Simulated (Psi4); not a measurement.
# wB97X-D/cc-pVDZ (sweep point 5) run of C2H7Al (SMILES [CH3][AlH][CH3])

What is the vertical ionisation energy of C2H7Al at wB97X-D/cc-pVDZ (sweep point 5)? 

The calculation is run with Psi4 1.11.

4 further runs of the same task are left out: 4 set aside as unsound or not needed.

### Step 1. Starting point

C2H7Al: 10 atoms, total charge 0, spin state singlet. As SMILES, `[CH3][AlH][CH3]`. The shape is that of a PBE0-D4/def2-TZVP optimisation.

Bond lengths: C1–Al2 1.954 Å, Al2–C3 1.954 Å, C1–H4 1.095 Å, C1–H5 1.092 Å, C1–H6 1.096 Å, Al2–H7 1.595 Å, C3–H8 1.093 Å, C3–H9 1.095 Å, C3–H10 1.096 Å. Some angles: C1–Al2–C3 121.2°, C1–Al2–H7 120.2°, C3–Al2–H7 118.5°, Al2–C1–H4 111.1°, Al2–C1–H5 113.4°, Al2–C1–H6 110.4°, Al2–C3–H8 113.4°, Al2–C3–H9 111.0°, Al2–C3–H10 110.5°, H4–C1–H5 108.0°.

### Step 2. A single-point energy at wB97X-D/cc-pVDZ (sweep point 5)

The input, job.inp:

```
memory 1.6 GB

molecule molecule1 {
  0 1
  C     -1.219100     0.923600    -0.783300
  Al     0.496800     0.021800    -0.536400
  C      0.903900    -0.949000     1.109700
  H     -2.054000     0.233200    -0.621200
  H     -1.337000     1.368500    -1.773800
  H     -1.340300     1.723700    -0.043600
  H      1.605700     0.078800    -1.681200
  H      0.069000    -0.980000     1.814000
  H      1.201900    -1.980900     0.894300
  H      1.756300    -0.490900     1.624500
  symmetry c1
}

set basis cc-pVDZ
set puream true
set scf_type pk
set dft_radial_points 75
set dft_spherical_points 302

e_tot, wfn = energy("wb97x-d", return_wfn=True)
```

Started as:

```
$ psi4 -i job.inp -o job.out -n 1
```

job.out:

```text
[...]
  Running in c1 symmetry.
[...]
  Nuclear repulsion =   96.450436935966493
[...]
  Multiplicity = 1
[...]
  Nalpha       = 16
  Nbeta        = 16
[...]
    Number of basis functions: 81
[...]
   @RKS iter   1:  -322.53847572013007   -6.38718e-01   8.98469e-03 DIIS/ADIIS
[...]
   @RKS iter   7:  -322.82026968280866   -7.38365e-08   6.44942e-07 DIIS
[...]
    Orbital Energies [Eh]
    ---------------------
    Doubly Occupied:
       1A    -56.173548     2A    -10.263642     3A    -10.263191
       4A     -4.229611     5A     -2.774040     6A     -2.765725
       7A     -2.765192     8A     -0.773947     9A     -0.763982
      10A     -0.478842    11A     -0.472483    12A     -0.470406
      13A     -0.465021    14A     -0.464691    15A     -0.356468
      16A     -0.351085
[...]
  @RKS Final Energy:  -322.82026968280866
   => Energetics <=
    Nuclear Repulsion Energy =             96.4504369359664935
    One-Electron Energy =                -635.5347734525191754
    Two-Electron Energy =                 238.7926205742261345
    DFT Exchange-Correlation Energy =     -22.5258981096130597
    Empirical Dispersion Energy =          -0.0026556308690538
    VV10 Nonlocal Energy =                  0.0000000000000000
    Total Energy =                       -322.8202696828086573
[...]
 Multipole Moments:
 ------------------------------------------------------------------------------------
     Multipole            Electronic (a.u.)      Nuclear  (a.u.)        Total (a.u.)
 ------------------------------------------------------------------------------------
 L = 1.  Multiply by 2.5417464519 to convert [e a0] to [Debye]
 Dipole X            :          1.2822611           -1.4775832           -0.1953221
 Dipole Y            :          0.0785203           -0.0876992           -0.0091789
 Dipole Z            :         -1.4971647            1.7012199            0.2040552
 Magnitude           :                                                    0.2826190
[...]
```

It took 14 s on 1 thread of AMD EPYC 7R43 (Zen 3), shared host; peak memory 0.86 GiB.

### Step 3. The doublet cation

The input, input.in:

```
memory 1.6 GB

molecule {
  1 2
  C     -1.219100     0.923600    -0.783300
  Al     0.496800     0.021800    -0.536400
  C      0.903900    -0.949000     1.109700
  H     -2.054000     0.233200    -0.621200
  H     -1.337000     1.368500    -1.773800
  H     -1.340300     1.723700    -0.043600
  H      1.605700     0.078800    -1.681200
  H      0.069000    -0.980000     1.814000
  H      1.201900    -1.980900     0.894300
  H      1.756300    -0.490900     1.624500
  symmetry c1
}

set {
  basis                cc-pVDZ
  reference            uks
  puream               true
  scf_type             pk
  dft_radial_points    75
  dft_spherical_points 302
  maxiter              100
}

e_tot, wfn = energy('wb97x-d', return_wfn=True)
print_variables()
```

Started as:

```
$ psi4 -i input.in -o input.out -n 1
```

input.out:

```text
[...]
  Running in c1 symmetry.
[...]
  Nuclear repulsion =   96.450436935966493
[...]
  Multiplicity = 2
[...]
  Nalpha       = 16
  Nbeta        = 15
[...]
    Number of basis functions: 81
[...]
   @UKS iter   1:  -322.16763427059749   -2.67876e-01   8.43099e-03 ADIIS/DIIS
[...]
   @UKS iter  15:  -322.44489504223191    3.35947e-07   3.92535e-07 DIIS
[...]
   @S^2 Observed:                7.622076765E-01
[...]
    Orbital Energies [Eh]
    ---------------------
    Alpha Occupied:
       1A    -56.447413     2A    -10.490821     3A    -10.484614
       4A     -4.500463     5A     -3.042939     6A     -3.040969
       7A     -3.034512     8A     -0.994335     9A     -0.980446
      10A     -0.759100    11A     -0.687394    12A     -0.682843
      13A     -0.676018    14A     -0.671058    15A     -0.634943
      16A     -0.586359
    Alpha Virtual:
      17A     -0.179328    18A     -0.102700    19A     -0.069915
      20A     -0.032217    21A      0.013513    22A      0.022585
      23A      0.028629    24A      0.032518    25A      0.044991
[...]
  @UKS Final Energy:  -322.44489504223191
   => Energetics <=
    Nuclear Repulsion Energy =             96.4504369359664935
    One-Electron Energy =                -627.9126621287150556
    Two-Electron Energy =                 231.3722608741115607
    DFT Exchange-Correlation Energy =     -22.3522750927258755
    Empirical Dispersion Energy =          -0.0026556308690538
    VV10 Nonlocal Energy =                  0.0000000000000000
    Total Energy =                       -322.4448950422319058
[...]
 Multipole Moments:
 ------------------------------------------------------------------------------------
     Multipole            Electronic (a.u.)      Nuclear  (a.u.)        Total (a.u.)
 ------------------------------------------------------------------------------------
 L = 1.  Multiply by 2.5417464519 to convert [e a0] to [Debye]
 Dipole X            :          1.8674667           -1.4775832            0.3898835
 Dipole Y            :          0.1426907           -0.0876992            0.0549915
 Dipole Z            :         -2.1703811            1.7012199           -0.4691612
 Magnitude           :                                                    0.6124912
[...]
```

Wall time 22 s (1 thread of AMD EPYC 7R43 (Zen 3), shared host); peak memory 0.87 GiB.

### Step 4. Outcome

At wB97X-D/cc-pVDZ (sweep point 5):

| quantity | value |
| --- | --- |
| singlet C2H7Al: total energy | -322.82027 Eh |
| singlet C2H7Al: dipole moment | 0.72 D |
| singlet C2H7Al: HOMO energy | -9.55 eV |
| singlet C2H7Al: LUMO energy | 0.90 eV |
| singlet C2H7Al: HOMO–LUMO gap | 10.46 eV |
| singlet C2H7Al: dispersion energy | -6.97 kJ/mol |
| doublet cation: total energy | -322.44490 Eh |
| doublet cation: HOMO energy (highest over α and β) | -15.05 eV |
| doublet cation: LUMO energy (lowest over α and β) | -10.71 eV |
| doublet cation: dispersion energy | -6.97 kJ/mol |
| doublet cation: ⟨S²⟩ | 0.762 |
| vertical ionisation energy (to the doublet cation) | 10.214 eV |

In words: Removing an electron at fixed nuclei costs 10.21 eV (236 kcal/mol). The negative HOMO energy of the first species, 9.55 eV, lies 0.66 eV below that difference.
